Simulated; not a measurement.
Program: an electronic-structure code.

Input:

```yaml
crystal:
  periodic: [false, false, false]
  atoms:
    - { symbol: C, position_ang: [-0.720658, 0.395309, -0.333514] }
    - { symbol: B, position_ang: [0.564941, -0.482869, -0.238234] }
    - { symbol: O, position_ang: [1.30286, -0.605675, 0.865183] }
    - { symbol: H, position_ang: [-1.588917, -0.243794, -0.527836] }
    - { symbol: H, position_ang: [-0.654557, 1.091324, -1.175277] }
    - { symbol: H, position_ang: [-0.899347, 0.961828, 0.587974] }
    - { symbol: H, position_ang: [2.056977, -1.184122, 0.775903] }
magnetization:
  spin_polarized: true
  initial_magnetization: 1
basis:
  gaussian: { orbitals: def2-SVP }
hamiltonian:
  xc: { name: BHLYP }
  dispersion: d4
neb:
  order_check: false
  images: 5
  f_tol: 0.03
  max_iterations: 3
  final_atoms:
    - { symbol: C, position_ang: [-0.69741155, 0.46106314, -0.29407018] }
    - { symbol: B, position_ang: [0.75813052, 0.08627576, 0.12369304] }
    - { symbol: O, position_ang: [1.12600706, -1.12863461, 0.53070025] }
    - { symbol: H, position_ang: [-1.353613, -0.41655432, -0.32697371] }
    - { symbol: H, position_ang: [-0.71176331, 0.9576827, -1.26875236] }
    - { symbol: H, position_ang: [-1.1082061, 1.17899069, 0.42466782] }
    - { symbol: H, position_ang: [2.04815538, -1.20682236, 0.76493414] }
  initial_path:
    images:
      - { positions_ang: [[-0.720658, 0.395309, -0.333514], [0.564941, -0.482869, -0.238234], [1.30286, -0.605675, 0.865183], [-1.588917, -0.243794, -0.527836], [-0.654557, 1.091324, -1.175277], [-0.899347, 0.961828, 0.587974], [2.056977, -1.184122, 0.775903]] }
      - { positions_ang: [[-0.70999008, 0.3992252, -0.33189672], [0.62211291, -0.36703951, -0.2424324], [1.23316271, -0.72437691, 0.86664956], [-1.52198856, -0.28708842, -0.4740179], [-0.71088394, 1.08011458, -1.21120705], [-0.90562306, 1.01464173, 0.57244395], [2.05450902, -1.18347566, 0.77465957]] }
      - { positions_ang: [[-0.69932217, 0.40314139, -0.33027945], [0.67928482, -0.25121003, -0.2466308], [1.16346542, -0.84307882, 0.86811612], [-1.45506012, -0.33038284, -0.4201998], [-0.76721087, 1.06890516, -1.2471371], [-0.91189911, 1.06745546, 0.55691389], [2.05204104, -1.18282932, 0.77341614]] }
      - { positions_ang: [[-0.68865425, 0.40705759, -0.32866217], [0.73645673, -0.13538054, -0.2508292], [1.09376813, -0.96178072, 0.86958267], [-1.38813168, -0.37367726, -0.3663817], [-0.82353781, 1.05769574, -1.28306715], [-0.91817517, 1.12026918, 0.54138384], [2.04957305, -1.18218298, 0.7721727]] }
      - { positions_ang: [[-0.69157335, 0.42505944, -0.31713151], [0.74368133, -0.06149511, -0.12598845], [1.10451444, -1.01739869, 0.75662187], [-1.37662545, -0.38796962, -0.3532457], [-0.78627964, 1.02435806, -1.27829555], [-0.98151881, 1.13984302, 0.5024785], [2.0491005, -1.19039611, 0.76975985]] }
      - { positions_ang: [[-0.69449245, 0.44306129, -0.30560085], [0.75090592, 0.01239033, -0.00114771], [1.11526075, -1.07301665, 0.64366106], [-1.36511922, -0.40226197, -0.34010971], [-0.74902147, 0.99102038, -1.27352396], [-1.04486246, 1.15941686, 0.46357316], [2.04862794, -1.19860923, 0.76734699]] }
      - { positions_ang: [[-0.69741155, 0.46106314, -0.29407018], [0.75813052, 0.08627576, 0.12369304], [1.12600706, -1.12863461, 0.53070025], [-1.353613, -0.41655432, -0.32697371], [-0.71176331, 0.9576827, -1.26875236], [-1.1082061, 1.17899069, 0.42466782], [2.04815538, -1.20682236, 0.76493414]] }
  spring: -5.0
```

Run as:

```bash
$ dft run input.yaml --threads 1 --pin off --max-ram 2048MiB --backend cpu --events-out ev --progress --plain --runs-dir out
```

What happens when this is run?

The program refused the input.

```
Error: invalid value for `neb.spring`: must be finite and > 0; got -5 eV/Å²
```

Time and hardware: the BHLYP-D4/def2-SVP path search behind this (7 atoms in its input) lasted 0.04 s of wall time on one thread of Arm Neoverse N1. The host was shared, so the time is rough. The program was a development build.
